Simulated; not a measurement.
Lattice constants (Å) in related cells

A. VN (rock salt, Fm-3m)
B. NbN (rock salt, Fm-3m)
C. TaN (rock salt, Fm-3m)

Computed with an electronic-structure code (plane waves, PAW), the program's default PAW set. Each column's cells are at rest at that level. The structures are the rest points that the relaxations reached, not proven lowest. No Hubbard U is applied. Distinct lengths of the conventional cell; for sheets those of the run's cell.

| system | PBE |
|---|---|
| A | 4.117 |
| B | 4.422 |
| C | 4.417 |

With PBE the first length is lowest for A and highest for B.

The program is a code for electronic structure.
